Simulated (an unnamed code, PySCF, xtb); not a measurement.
Stretching the O2–H6 bond in CH4O (SMILES CO) (multiplicity 1 held, fragments rigid). Energies count from the point at 0.962 Å.
Geometry at that point (charge 0, multiplicity 1):
```xyz
6

C     -0.630     0.155     0.150
O      0.679    -0.248    -0.229
H     -0.799     0.050     1.228
H     -1.325    -0.502    -0.371
H     -0.846     1.188    -0.143
H      1.317     0.317     0.217
```

R- and RO- levels are restricted; in cc, def2 and unpolarised 6-31G sets they are followed outwards from rest. U- levels take the lowest unrestricted solution at each point, which mixes spins at long bonds. Levels need not reach the same state.

Frozen-core correlation. Rows in 6-31G* carry no dispersion term and start afresh at each structure (6-31G* with six Cartesian d functions).

Codes used: unnamed code; PySCF for 6-31G* rows; xtb for the GFN methods. Each number belongs to the level named beside it. The GFN methods have no spin term and hold the electronic entropy of 300 K.

Q: One of these levels gives 544.5 kJ/mol for the energy at R = 3.079 Å. Which?
A. R-wB97X-V/cc-pVTZ
B. R-HF/6-31G*
C. U-CCSD(T)/cc-pVTZ
D. GFN2-xTB

A: D, GFN2-xTB. The others give 884.9 (R-HF/6-31G*), 748.2 (R-wB97X-V/cc-pVTZ), 464.7 (U-CCSD(T)/cc-pVTZ)

Doubts at one or more of the structures used: a restricted determinant that unrestricted orbitals would lower (R-HF/6-31G*, R-wB97X-V/cc-pVTZ); a spin-contaminated determinant (U-CCSD(T)/cc-pVTZ).
